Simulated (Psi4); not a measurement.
# C2H3Al (ethynylalumane) at wB97M-V/def2-TZVP

Aim: the energy change on altering one bond length of C2H3Al (ethynylalumane) at wB97M-V/def2-TZVP, from 2 runs. 

The calculation is run with Psi4 1.11.

2 further runs of the same task are left out: 1 that didn't finish, 1 set aside as unsound or not needed. Runs told in other sessions of the task aren't counted.

**1. Starting point**

C2H3Al has 6 atoms, charge 0, and is taken as a singlet. As SMILES, `C#[C][AlH2]`. The coordinates come from a PBE0-D4/def2-TZVP relaxation.

Bond lengths: C1–C2 1.211 Å, C2–Al3 1.906 Å, C1–H4 1.067 Å, Al3–H5 1.580 Å, Al3–H6 1.580 Å. Angles: C1–C2–Al3 179.9°, C2–C1–H4 180.0°, C2–Al3–H5 118.8°, C2–Al3–H6 118.8°, H5–Al3–H6 122.4°.

**2. A single-point energy at wB97M-V/def2-TZVP**

File input.json:

```json
{
  "schema_name": "qcschema_input",
  "schema_version": 1,
  "molecule": {
    "schema_name": "qcschema_molecule",
    "schema_version": 2,
    "symbols": ["C", "C", "Al", "H", "H", "H"],
    "geometry": [-1.49817487, -3.0946155, -0.56332736, -0.50285612, -1.06618348, -0.20068891, 1.06731732, 2.12443011, 0.36849659, -2.37538574, -4.88135155, -0.88325799, 2.56379143, 3.41038874, -1.87177373, 0.82505443, 3.38638922, 3.06324605],
    "molecular_charge": 0,
    "molecular_multiplicity": 1,
    "fix_symmetry": "c1",
    "fix_com": true,
    "fix_orientation": true
  },
  "driver": "energy",
  "model": {
    "method": "wb97m-v",
    "basis": "def2-TZVP"
  },
  "keywords": {
    "reference": "rks",
    "puream": true,
    "e_convergence": 1e-09,
    "d_convergence": 1e-08,
    "scf_type": "pk",
    "dft_radial_points": 99,
    "dft_spherical_points": 590
  }
}
```

Run with:

```
psi4 --qcschema input.json -n 1 --memory 2200MB
```

stdout, shortened:

```text
[...]
  Running in c1 symmetry.
[...]
  Nuclear repulsion =   69.410462205534458
[...]
  Multiplicity = 1
[...]
  Nalpha       = 14
  Nbeta        = 14
[...]
    Number of basis functions: 117
[...]
   @RKS iter   1:  -320.22068705633046   -9.73734e-01   4.48162e-03 ADIIS/DIIS
[...]
   @RKS iter  11:  -320.35078457689411   -1.40972e-11   3.89115e-09 DIIS
[...]
    Orbital Energies [Eh]
    ---------------------
    Doubly Occupied:
       1A    -56.313838     2A    -10.350182     3A    -10.326361
       4A     -4.299195     5A     -2.817848     6A     -2.809828
       7A     -2.809061     8A     -0.865691     9A     -0.654135
      10A     -0.556755    11A     -0.446156    12A     -0.414246
      13A     -0.392418    14A     -0.377426
[...]
  @RKS Final Energy:  -320.35078457689411
   => Energetics <=
    Nuclear Repulsion Energy =             69.4104622055344578
    One-Electron Energy =                -578.6263662486653629
    Two-Electron Energy =                 211.2047182838592505
    DFT Exchange-Correlation Energy =     -22.4555308497085271
    Empirical Dispersion Energy =           0.0000000000000000
    VV10 Nonlocal Energy =                  0.1159320320860590
    Total Energy =                       -320.3507845768940570
[...]
 Multipole Moments:
 ------------------------------------------------------------------------------------
     Multipole            Electronic (a.u.)      Nuclear  (a.u.)        Total (a.u.)
 ------------------------------------------------------------------------------------
 L = 1.  Multiply by 2.5417464519 to convert [e a0] to [Debye]
 Dipole X            :         -2.9757557            2.8823993           -0.0933563
 Dipole Y            :         -4.7588669            4.5682240           -0.1906429
 Dipole Z            :         -0.5489006            0.5145724           -0.0343282
 Magnitude           :                                                    0.2150315
[...]
```

The result, in JSON:

```text
{
 "driver": "energy",
 "model": {
  "method": "wb97m-v",
  "basis": "def2-TZVP"
 },
 "success": true,
 "return_result": -320.3507845768941,
 "properties": {
  "calcinfo_nbasis": 117,
  "calcinfo_nmo": 117,
  "calcinfo_nalpha": 14,
  "calcinfo_nbeta": 14,
  "calcinfo_natom": 6,
  "nuclear_repulsion_energy": 69.41046220553446,
  "return_energy": -320.3507845768941,
  "scf_one_electron_energy": -578.6263662486654,
  "scf_two_electron_energy": 211.20471828385925,
  "scf_vv10_energy": 0.11593203208605903,
  "scf_xc_energy": -22.455530849708527,
  "scf_dipole_moment": [-0.09335633031393975, -0.19064291667106037, -0.03432818261409332],
  "scf_total_energy": -320.3507845768941,
  "scf_iterations": 11
 }
}
```

It took 2.1 min on 1 thread of AMD EPYC 7R43 (Zen 3), shared host; peak memory 0.93 GiB.

**3. The distorted shape, same level**

File calc.dat:

```
memory 2200 mb

molecule molecule1 {
  C     -1.424834    -2.925668    -0.528378
  C     -0.266100    -0.564200    -0.106200
  Al     0.564800     1.124200     0.195000
  H     -1.889034    -3.871168    -0.697678
  H      1.356700     1.804700    -0.990500
  H      0.436600     1.792000     1.621000
  units angstrom
  symmetry c1
}

set basis def2-TZVP
set puream true
set e_convergence 1e-09
set d_convergence 1e-08
set scf_type pk
set dft_radial_points 99
set dft_spherical_points 590

result, w = energy('wb97m-v', return_wfn=True)
```

Run with:

```
psi4 -i calc.dat -o calc.out -n 1
```

calc.out, shortened:

```text
[...]
  Running in c1 symmetry.
[...]
  Nuclear repulsion =   55.217807340470188
[...]
  Multiplicity = 1
[...]
  Nalpha       = 14
  Nbeta        = 14
[...]
    Number of basis functions: 117
[...]
   @RKS iter   1:  -319.23053957019891   -7.68386e-01   8.01559e-03 ADIIS/DIIS
[...]
   @RKS iter  24:  -319.84495826414530   -5.60476e-11   3.17064e-09 DIIS
[...]
    Orbital Energies [Eh]
    ---------------------
    Doubly Occupied:
       1A    -56.345030     2A    -10.482576     3A    -10.454321
       4A     -4.328334     5A     -2.844140     6A     -2.842227
       7A     -2.837717     8A     -0.755865     9A     -0.711213
      10A     -0.511028    11A     -0.423450    12A     -0.421697
      13A     -0.334599    14A     -0.282636
[...]
  @RKS Final Energy:  -319.84495826414530
   => Energetics <=
    Nuclear Repulsion Energy =             55.2178073404701877
    One-Electron Energy =                -549.1175204923958972
    Two-Electron Energy =                 196.0923118355014196
    DFT Exchange-Correlation Energy =     -22.1544521016986877
    Empirical Dispersion Energy =           0.0000000000000000
    VV10 Nonlocal Energy =                  0.1168951539776348
    Total Energy =                       -319.8449582641453048
[...]
 Multipole Moments:
 ------------------------------------------------------------------------------------
     Multipole            Electronic (a.u.)      Nuclear  (a.u.)        Total (a.u.)
 ------------------------------------------------------------------------------------
 L = 1.  Multiply by 2.5417464519 to convert [e a0] to [Debye]
 Dipole X            :          0.5009604           -0.4338506            0.0671099
 Dipole Y            :          1.0211571           -0.8872623            0.1338949
 Dipole Z            :          0.1831545           -0.1593133            0.0238412
 Magnitude           :                                                    0.1516574
[...]
```

Run time: 3.9 min. Hardware: 1 thread of AMD EPYC 7R43 (Zen 3), shared host; peak memory 0.93 GiB.

**4. Summary of results**

At wB97M-V/def2-TZVP:

| quantity | value |
| --- | --- |
| first shape: total energy | -320.35078 Eh |
| first shape: dipole moment | 0.55 D |
| first shape: HOMO energy | -10.27 eV |
| first shape: LUMO energy | -0.18 eV |
| first shape: HOMO–LUMO gap | 10.09 eV |
| distorted shape: total energy | -319.84496 Eh |
| distorted shape: dipole moment | 0.39 D |
| distorted shape: HOMO energy | -7.69 eV |
| distorted shape: LUMO energy | -2.74 eV |
| distorted shape: HOMO–LUMO gap | 4.95 eV |
| energy change with the C1–C2 bond stretched from 1.211 to 2.664 Å | 13.764 eV |

With the C1–C2 bond stretched from 1.211 to 2.664 Å the energy rises by 13.76 eV (1328 kJ/mol). The first shape isn't relaxed at this level, so the change isn't measured from a minimum. A restricted reference can't describe the breaking bond well at this length.
